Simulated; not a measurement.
Results of revPBE (plane waves, PAW) for tetragonal perovskite BaTiO₃ (room-temperature form, which distorts further on cooling).

Run with plane-wave cutoff 520 eV, 8×8×8 k mesh, Fermi–Dirac smearing 0.01 eV, no spin polarisation, scalar-relativistic PAW data made under PBE.

Shape and atoms are relaxed at each volume.

Pressure at four volumes; x = ln(V/13.860 Å³). One pressure is withheld.

```csv
V (Å³/atom),x,P (GPa)
13.306,-0.0408,3.07
13.860,0.0000,0.00
14.137,0.0198,-0.86
14.414,0.0392,?
```

Question: Pass a parabola P(x) through the three rows shown, estimate the bulk modulus and its pressure derivative near zero pressure, and predict the withheld pressure.

Answer: Slopes between the rows: (0.00 − (3.07))/(0.0000 − (-0.0408)) = -75.25 and (-0.86 − (0.00))/(0.0198 − (0.0000)) = -43.43 GPa. Their difference over the span 0.0606 is c = 31.82/0.0606 = 525.1 GPa, so P(x) = 3.07 + (-75.25)(x − (-0.0408)) + 525.1 (x − (-0.0408))(x − (0.0000)). At the middle row B = −dP/dx = −[-75.25 + 525.1 × 0.0408] = 53.8 GPa, and B′ = dB/dP = 2c/B = 19.5. At x = 0.0392 the parabola gives -1.30 GPa; the run gives -1.29 GPa. The Birch–Murnaghan fit to the energies at all volumes has B0 = 52.6 GPa and B′ = 20.0.

Note: the relaxation could not lower the start's symmetry, so the cell can be a saddle point above a distorted one; the bulk modulus comes from volumes at which shape and atoms were relaxed. revPBE makes this cell far too elongated (a = 3.990 Å, c = 4.353 Å at zero pressure; real BaTiO₃ is only slightly tetragonal), and c grows from 4.181 to 4.582 Å over the volumes listed while a hardly changes. The low bulk modulus and very large B′ belong to this overstretched polar cell and shouldn't be taken as those of the real crystal.

Spin–orbit coupling is not included.

The program is a quantum-chemistry and plane-wave code.
